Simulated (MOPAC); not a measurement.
# C4H6O (SMILES C1=CCOC1): MNDOD

Aim: the adiabatic ionisation energy of C4H6O at MNDOD, from 2 runs. 

The results are computed with MOPAC 23.2.5.

5 further runs of the same task are left out: 5 set aside as unsound or not needed.

## Step 1: The system as given

C4H6O: 11 atoms, total charge 0, spin state singlet. SMILES: `C1=CCOC1`. All atoms were displaced at random from a relaxed shape. The run starts from this shape.

Bond lengths: C1–C2 1.310 Å, C2–C3 1.502 Å, C3–O4 1.425 Å, C1–C5 1.503 Å, O4–C5 1.430 Å, C1–H6 1.088 Å, C2–H7 1.069 Å, C3–H8 1.106 Å, C3–H9 1.099 Å, C5–H10 1.089 Å, C5–H11 1.103 Å. Some angles: C1–C2–C3 108.8°, C2–C1–C5 110.6°, C2–C3–O4 106.4°, C3–O4–C5 109.0°, C1–C5–O4 105.2°, C1–C2–H7 129.7°, C3–C2–H7 121.5°, C2–C1–H6 127.0°, C5–C1–H6 122.4°, C2–C3–H8 111.6°.

## Step 2: A structure relaxation at MNDOD

File calc.mop:

```
MNDOD DISP GNORM=0.05 CYCLES=300 GRADIENTS BONDS AUX(PRECISION=9) THREADS=1


C     -0.701567 +1     0.802132 +1    -0.307998 +1
C     -0.788030 +1     0.097544 +1     0.792551 +1
C      0.341739 +1    -0.891574 +1     0.823571 +1
O      1.103451 +1    -0.669855 +1    -0.359756 +1
C      0.500482 +1     0.387426 +1    -1.109756 +1
H     -1.364044 +1     1.605633 +1    -0.624205 +1
H     -1.506935 +1     0.149101 +1     1.581647 +1
H     -0.029690 +1    -1.933135 +1     0.827179 +1
H      0.991301 +1    -0.739239 +1     1.697400 +1
H      1.211174 +1     1.199926 +1    -1.251454 +1
H      0.213209 +1    -0.007863 +1    -2.098983 +1
```

On the command line:

```sh
$ mopac calc.mop
```

calc.out:

```text
MOPAC v23.2.5
MNDOD CALCULATION RESULTS
[...]
 *  GNORM      - EXIT WHEN GRADIENT NORM DROPS BELOW 0.050
[...]
           Empirical Formula: C4 H6 O  =    11 atoms
      MOLECULAR POINT GROUP   :   Cs
[...]
 CYCLE:     1 TIME:   0.000 TIME LEFT:  2.00D  GRAD.:   106.172 HEAT: -23.43083
[...]
 CYCLE:    32 TIME:   0.000 TIME LEFT:  2.00D  GRAD.:     0.039 HEAT: -26.59549
[...]
     SCF FIELD WAS ACHIEVED
[...]
                              SUM =        -26.59549 KCAL/MOL = FINAL HEAT OF FORMATION
          TOTAL ENERGY            =       -918.24178 EV
          ELECTRONIC ENERGY       =      -3111.46446 EV
          CORE-CORE REPULSION     =       2193.22267 EV
          COSMO AREA              =        105.84 SQUARE ANGSTROMS
          COSMO VOLUME            =         91.45 CUBIC ANGSTROMS
          GRADIENT NORM           =          0.03896          =       0.01175 PER ATOM
          IONIZATION POTENTIAL    =         10.000819 EV
          HOMO LUMO ENERGIES (EV) =        -10.001  0.545
          NO. OF FILLED LEVELS    =         14
          MOLECULAR WEIGHT        =         70.0908         POINT GROUP:  C2v
[...]
                             CARTESIAN COORDINATES
   1    C       -0.713216334     0.831370978    -0.317642980
   2    C       -0.797837974     0.090394915     0.806142670
   3    C        0.356650216    -0.903924442     0.829771941
   4    O        1.087850851    -0.663714708    -0.358407186
   5    C        0.502790273     0.378731939    -1.116712619
   6    H       -1.360578078     1.626646829    -0.659715265
   7    H       -1.530886846     0.137136905     1.599271447
   8    H       -0.000020197    -1.963407366     0.850007596
   9    H        1.017915003    -0.760151192     1.719872728
  10    H        1.241999554     1.204819811    -1.262847646
  11    H        0.223369256     0.001304982    -2.131394458
           Empirical Formula: C4 H6 O  =    11 atoms
[...]
              NET ATOMIC CHARGES AND DIPOLE CONTRIBUTIONS
  ATOM NO.   TYPE          CHARGE      No. of ELECS.   s-Pop       p-Pop
    1          C          -0.130771        4.1308     1.23691     2.89387
    2          C          -0.130775        4.1308     1.23691     2.89387
    3          C           0.180965        3.8190     1.21825     2.60078
    4          O          -0.329399        6.3294     1.83895     4.49044
    5          C           0.180947        3.8191     1.21824     2.60081
    6          H           0.086177        0.9138     0.91382
    7          H           0.086168        0.9138     0.91383
    8          H           0.014184        0.9858     0.98582
    9          H           0.014172        0.9858     0.98583
   10          H           0.014177        0.9858     0.98582
   11          H           0.014154        0.9858     0.98585
 DIPOLE           X         Y         Z       TOTAL
 POINT-CHG.    -1.053     0.641     0.344     1.280
 HYBRID        -0.452     0.275     0.147     0.549
 SUM           -1.504     0.917     0.491     1.829
[...]
 * JOB ENDED NORMALLY *
[...]
```

Wall time 0.08 s (1 thread of Arm Neoverse V1, shared host).

The path in brief:

```tsv
step	energy from the first frame kept (eV)	largest force (eV/Å)
0	0.0000	3.1132
2	-0.1058	1.1056
4	-0.1105	1.3094
6	-0.1344	0.1837
8	-0.1357	0.1958
10	-0.1365	0.1331
12	-0.1369	0.0607
14	-0.1370	0.0335
16	-0.1371	0.0158
18	-0.1371	0.0167
20	-0.1372	0.0186
22	-0.1372	0.0062
24	-0.1372	0.0025
26	-0.1372	0.0024
28	-0.1372	0.0022
30	-0.1372	0.0010
31	-0.1372	0.0009
```

After the run. Bond lengths: C1–C2 1.349 Å, C2–C3 1.524 Å, C3–O4 1.416 Å, C1–C5 1.524 Å, O4–C5 1.416 Å, C1–H6 1.081 Å, C2–H7 1.081 Å, C3–H8 1.118 Å, C3–H9 1.118 Å, C5–H10 1.118 Å, C5–H11 1.118 Å. Some angles: C1–C2–C3 108.9°, C2–C1–C5 108.9°, C2–C3–O4 105.5°, C3–O4–C5 111.2°, C1–C5–O4 105.5°, C1–C2–H7 129.1°, C3–C2–H7 122.0°, C2–C1–H6 129.1°, C5–C1–H6 122.0°, C2–C3–H8 112.1°.

## Step 3: The doublet cation: a structure relaxation at MNDOD

File c4h6o.mop:

```
MNDOD GNORM=0.05 CYCLES=300 CHARGE=1 DISP UHF AUX(PRECISION=9) THREADS=1
job C4H6O

C -0.713216 1 0.831371 1 -0.317643 1
C -0.797838 1 0.090395 1 0.806143 1
C 0.356650 1 -0.903924 1 0.829772 1
O 1.087851 1 -0.663715 1 -0.358407 1
C 0.502790 1 0.378732 1 -1.116713 1
H -1.360578 1 1.626647 1 -0.659715 1
H -1.530887 1 0.137137 1 1.599271 1
H -0.000020 1 -1.963407 1 0.850008 1
H 1.017915 1 -0.760151 1 1.719873 1
H 1.242000 1 1.204820 1 -1.262848 1
H 0.223369 1 0.001305 1 -2.131394 1
```

On the command line:

```sh
$ mopac c4h6o.mop
```

c4h6o.out:

```text
MOPAC v23.2.5
MNDOD CALCULATION RESULTS
[...]
 *  GNORM      - EXIT WHEN GRADIENT NORM DROPS BELOW 0.050
[...]
           Empirical Formula: C4 H6 O  =    11 atoms
      MOLECULAR POINT GROUP   :   C2v
[...]
 CYCLE:     1 TIME:   0.004 TIME LEFT:  2.00D  GRAD.:   157.614 HEAT:  196.9900
[...]
 CYCLE:    28 TIME:   0.000 TIME LEFT:  2.00D  GRAD.:     0.045 HEAT:  192.2440
[...]
     SCF FIELD WAS ACHIEVED
[...]
                              SUM =        192.24396 KCAL/MOL = FINAL HEAT OF FORMATION
          TOTAL ENERGY            =       -908.75219 EV
          ELECTRONIC ENERGY       =      -3091.52140 EV
          CORE-CORE REPULSION     =       2182.76921 EV
          COSMO AREA              =        107.13 SQUARE ANGSTROMS
          COSMO VOLUME            =         92.68 CUBIC ANGSTROMS
          GRADIENT NORM           =          0.04506          =       0.01359 PER ATOM
          IONIZATION POTENTIAL    =         16.067822 EV
          ALPHA SOMO LUMO (EV)    =        -16.068 -7.394
          BETA  SOMO LUMO (EV)    =        -16.377 -8.897
          NO. OF ALPHA ELECTRONS  =         14
          NO. OF BETA  ELECTRONS  =         13
          MOLECULAR WEIGHT        =         70.0908         POINT GROUP:  C2v
[...]
              NET ATOMIC CHARGES AND DIPOLE CONTRIBUTIONS
  ATOM NO.   TYPE          CHARGE      No. of ELECS.   s-Pop       p-Pop
    1          C           0.131943        3.8681     1.29491     2.57314
    2          C           0.131913        3.8681     1.29492     2.57317
    3          C           0.102518        3.8975     1.23055     2.66693
    4          O          -0.265713        6.2657     1.84054     4.42517
    5          C           0.102487        3.8975     1.23054     2.66697
    6          H           0.157183        0.8428     0.84282
    7          H           0.157181        0.8428     0.84282
    8          H           0.120532        0.8795     0.87947
    9          H           0.120712        0.8793     0.87929
   10          H           0.120667        0.8793     0.87933
   11          H           0.120577        0.8794     0.87942
 DIPOLE           X         Y         Z       TOTAL
 POINT-CHG.    -3.293     2.005     1.074     4.002
 HYBRID        -0.597     0.363     0.195     0.725
 SUM           -3.889     2.369     1.269     4.727
[...]
                    (S**2)  =    0.753895
[...]
 * JOB ENDED NORMALLY *
[...]
```

Run time: 0.1 s. Hardware: 1 thread of Arm Neoverse V1, shared host.

The path in brief:

```tsv
step	energy from the first frame kept (eV)	largest force (eV/Å)
0	0.0000	4.7461
2	-0.1094	2.4682
4	-0.1988	0.6603
6	-0.2049	0.1706
8	-0.2054	0.1134
10	-0.2056	0.0791
12	-0.2057	0.0588
14	-0.2058	0.0114
16	-0.2058	0.0101
18	-0.2058	0.0045
20	-0.2058	0.0023
22	-0.2058	0.0016
24	-0.2058	0.0028
26	-0.2058	0.0014
27	-0.2058	0.0009
```

After the run. Bond lengths: C1–C2 1.433 Å, C2–C3 1.510 Å, C3–O4 1.412 Å, C1–C5 1.510 Å, O4–C5 1.412 Å, C1–H6 1.087 Å, C2–H7 1.087 Å, C3–H8 1.125 Å, C3–H9 1.124 Å, C5–H10 1.125 Å, C5–H11 1.124 Å. Some angles: C1–C2–C3 107.5°, C2–C1–C5 107.5°, C2–C3–O4 106.4°, C3–O4–C5 112.1°, C1–C5–O4 106.4°, C1–C2–H7 127.5°, C3–C2–H7 124.9°, C2–C1–H6 127.5°, C5–C1–H6 124.9°, C2–C3–H8 111.6°.

## Step 4: Summary of results

Level: MNDOD.

| quantity | value |
| --- | --- |
| run 1, MNDOD: total energy at the end | -33.74476 Eh |
| run 1, MNDOD: dipole moment | 1.83 D |
| run 1, MNDOD: HOMO energy | -10.00 eV |
| run 1, MNDOD: LUMO energy | 0.55 eV |
| run 1, MNDOD: HOMO–LUMO gap | 10.55 eV |
| run 1, MNDOD: heat of formation | -26.6 kcal/mol |
| doublet cation: total energy at the end | -33.39603 Eh |
| doublet cation: HOMO energy (over α and β) | -16.07 eV |
| doublet cation: LUMO energy (over α and β) | -8.90 eV |
| doublet cation: heat of formation | 192.2 kcal/mol |
| doublet cation: ⟨S²⟩ | 0.754 |
| adiabatic ionisation energy (to the doublet cation, no zero-point term) | 9.490 eV |

**Reading.** The adiabatic ionisation energy (to the doublet cation, no zero-point term) is 9.49 eV (916 kJ/mol). The optimisation (run 1, MNDOD) took 31 steps and changed the energy by -0.137 eV. The optimisation (doublet cation) took 27 steps and changed the energy by -0.206 eV.
